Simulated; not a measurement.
Reactions of C3H5N, SMILES `NC1C=C1`.

Calculated with an electronic-structure code (gas phase, PBE0-D4/def2-TZVP geometries, no zero-point term in ΔE). CCSD(T)/CBS is the MP2 limit (def2-TZVPP, def2-QZVPP) plus CCSD(T) − MP2 in def2-TZVPP, frozen cores. This one scheme is used for every species, atoms too. DFT in def2-TZVPP. B3LYP here is the variant with VWN-RPA as its local correlation; programs differ in this. Open shells (•) are unrestricted, without spin–orbit coupling. Spin–orbit coupling would lower the free atoms: a little for C. One conformer a species, not always the lowest.

```json
{"reaction": "`NC1C=C1` → `C=CN=C`", "ωB97M-V (eV)": "-1.25", "B3LYP-D4 (eV)": "-1.47"}
{"reaction": "`NC1C=C1` → `CN1C=C1`", "ωB97M-V (eV)": "1.21", "B3LYP-D4 (eV)": "1.18"}
{"reaction": "`NC1C=C1` → `C=C=NC`", "ωB97M-V (eV)": "-1.14", "B3LYP-D4 (eV)": "-1.36"}
{"reaction": "`NC1C=C1` → `C#CNC`", "ωB97M-V (eV)": "-0.40", "B3LYP-D4 (eV)": "-0.54"}
{"reaction": "`NC1C=C1` → `C=C=CN`", "ωB97M-V (eV)": "-0.87", "B3LYP-D4 (eV)": "-1.06"}
{"reaction": "`NC1C=C1` → `CC1=CN1`", "ωB97M-V (eV)": "0.68", "B3LYP-D4 (eV)": "0.64"}
{"reaction": "`NC1C=C1` → `C1=NCC1`", "ωB97M-V (eV)": "-1.08", "B3LYP-D4 (eV)": "-1.05"}
{"reaction": "`NC1C=C1` + H₂O → `OC1C=C1` + NH₃", "ωB97M-V (eV)": "0.01", "B3LYP-D4 (eV)": "0.01"}
{"reaction": "`NC1C=C1` + CH₄ → `CC1C=C1` + NH₃", "ωB97M-V (eV)": "-0.14", "B3LYP-D4 (eV)": "-0.11"}
{"reaction": "`NC1C=C1` → 3 C• + 5 H• + N•", "ωB97M-V (eV)": "37.13", "B3LYP-D4 (eV)": "37.06"}
```

Q: Give the CCSD(T)/CBS values in the same order. (An estimate is asked.)

A: The calculation gave: -1.31, 1.17, -1.08, -0.42, -0.86, 0.66, -1.08, 0.07, -0.17, 36.87 eV.

Largest T1 diagnostic: 0.014, for `C=C=NC`.

Wall times of runs on species here (3 to 10 atoms): PBE0-D4/def2-TZVPP single point (13 runs), 0.2 to 11 s each; B97M-V/def2-TZVPP single point (13 runs), 0.55 to 20 s each; PBE0-D4/def2-TZVP relaxation (13 runs), 0.8 to 66 s each; PBE0-D4/def2-TZVP vibrational analysis (13 runs), 0.8 s to 4.6 min each. They ran on 2 threads of various AMD EPYC, Arm Neoverse and Intel Xeon processors (where recorded). Some hosts were shared, and the program was a development build.
